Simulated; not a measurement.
A first try at the interaction energy of a dimer with the counterpoise correction of C2H4S, SMILES C=CS, using the program, Python API.

Script `dimer.py`:
```python
"""Interaction energy of two C2H4S molecules, with the counterpoise correction."""

from dataclasses import dataclass

import dft as az


@dataclass
class RunConfig:
    basis: str = "def2-SVP"
    functional: str = "r2SCAN"


opts = RunConfig()

FIRST = [
    ("C", (-0.9225, 0.29, -0.5002)),
    ("C", (0.2158, 0.1792, 0.0743)),
    ("S", (0.7205, -1.3541, 0.6356)),
    ("H", (-1.5809, -0.4856, -0.6584)),
    ("H", (-1.2882, 1.302, -0.8848)),
    ("H", (0.8785, 1.0517, 0.2003)),
    ("H", (1.9771, -0.9832, 1.1329)),
]
SECOND = [
    ("C", (-0.1818, -3.7687, 2.1945)),
    ("C", (-0.315, -4.6068, 3.1525)),
    ("S", (-0.388, -4.0308, 4.7599)),
    ("H", (-0.1122, -2.7479, 2.3097)),
    ("H", (-0.1285, -4.1233, 1.1095)),
    ("H", (-0.3962, -5.6891, 2.9565)),
    ("H", (-0.5596, -5.2616, 5.4076)),
]

def energy(atoms, ghosts=()):
    molecule = az.Crystal.molecule()
    for symbol, xyz in atoms:
        molecule = molecule.atom(symbol, xyz)
    calc = (
        molecule.calculation()
        .basis(gaussian=opts.basis)
        .functional(opts.functional)
    )
    deck = calc.input()
    if ghosts:
        deck = deck.set(az.key.basis.gaussian.ghost_atoms, [{"symbol": s, "position_ang": list(xyz)} for s, xyz in ghosts])
    return az.Session.from_dict(deck).plan().execute().report()["free_energy_ev"]


def main() -> None:
    # monomers in their own basis and in the basis of the dimer
    both = energy(FIRST + SECOND)
    alone = energy(FIRST) + energy(SECOND)
    ghosted = energy(FIRST, SECOND) + energy(SECOND, FIRST)
    print(f"dimer {both:.6f} eV")
    print(f"interaction, uncorrected   {(both - alone):8.3f} eV")
    print(f"interaction, counterpoise  {(both - ghosted):8.3f} eV")
    print(f"basis-set superposition    {(alone - ghosted):8.3f} eV")


if __name__ == "__main__":
    main()
```

```console
$ python dimer.py
Traceback (most recent call last):
  File "dimer.py", line 62, in <module>
    main()
    ~~~~^^
  File "dimer.py", line 52, in main
    both = energy(FIRST + SECOND)
  File "dimer.py", line 47, in energy
    return az.Session.from_dict(deck).plan().execute().report()["free_energy_ev"]
           ~~~~~~~~~~~~~~~~~~~~~~~~~~~~~~~~~~~~~~~~~~~~~~~~~~^^
TypeError: 'dict' object is not callable
$ echo $?
1
```

Why does it end like this?

The fault: report is a dict, not a method. The change:

```diff
--- before
+++ after
@@ -46,3 +46,3 @@
         deck = deck.set(az.key.basis.gaussian.ghost_atoms, [{"symbol": s, "position_ang": list(xyz)} for s, xyz in ghosts])
-    return az.Session.from_dict(deck).plan().execute().report()["free_energy_ev"]
+    return az.Session.from_dict(deck).plan().execute().report["free_energy_ev"]
```

After the fix:

```console
$ python dimer.py
dimer -25932.501692 eV
interaction, uncorrected      0.177 eV
interaction, counterpoise     0.218 eV
basis-set superposition       0.041 eV
```

Total energies depend on the basis set; only differences at equal settings carry meaning. The dimer is a generated trial pose of unrelaxed monomers, not a minimum, so the figure is no binding energy, and the basis set is small. This level lacks the dispersion part of the attraction (electrostatics and induction are there), which can decide the sign where the interaction is weak. Timing: 22 s on 1 thread of Arm Neoverse V2 (shared host), peak memory 0.25 GiB.

(Lines on the test bed's own set-up are left out of the output.)
